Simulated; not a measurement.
PBE against CCSD(T) for chlorine. Each level is taken at its own relaxed geometries (where no basis is named, def2-TZVP; correlated levels with the program's default frozen cores; DFT functionals carry a dispersion term only where D3 is named; B3LYP without a tag has the VWN-RPA local term).

The structure compared is the lowest at CCSD(T) among those that both levels reach and that pass the checks made (modes over 15 cm⁻¹, clear bonding, no singlet with degenerate open orbitals and, where defined, T1 under 0.022 for singlets or 0.03 for open shells and <S²> within 0.1 of the pure value). Its geometry at CCSD(T):

```xyz
2

Cl     1.0053    -0.0006    -0.0077
Cl    -1.0053     0.0006     0.0077
```
Charge 0, spin multiplicity 1.

```
quantity                            BLYP/6-31G*  B3LYP/6-31G*    PBE  r2SCAN  r2SCANh  B3LYP (VWN5)  CAM-B3LYP  CCSD(T)  PBE − CCSD(T)
----------------------------------  -----------  ------------  -----  ------  -------  ------------  ---------  -------  -------------
mean Cl–Cl bond of the singlet (Å)        2.077         2.042  2.008   1.996    1.988         2.014      1.994    2.011         -0.002
highest mode of the singlet (cm⁻¹)          478           517    536     551      563           536        566      542             -5
```

Singlets are restricted at CCSD(T). Singlets are unrestricted at BLYP/6-31G*, B3LYP/6-31G*, PBE, r2SCAN, r2SCANh, B3LYP (VWN5), CAM-B3LYP. CCSD(T) started from a stationary point reached with r2SCANh/def2-TZVP. Multiplicity 3 is left out (T1 = 0.051 at CCSD(T)). Multiplicity 5 is left out (unconverged or unlike at the two levels, or too high above the lowest end found). 

CCSD(T) is a level with limits of its own, so these are differences from it and not errors. Differences are taken before rounding.
Bonds are judged by distance (1.2 times the sum of covalent radii, 1.32 for bridging hydrogen, 1.5 where pieces are held stiffly; atoms across a flat four-ring of two O, N, S or halogen bridges, and doubly bridged s-block atoms, are not joined).
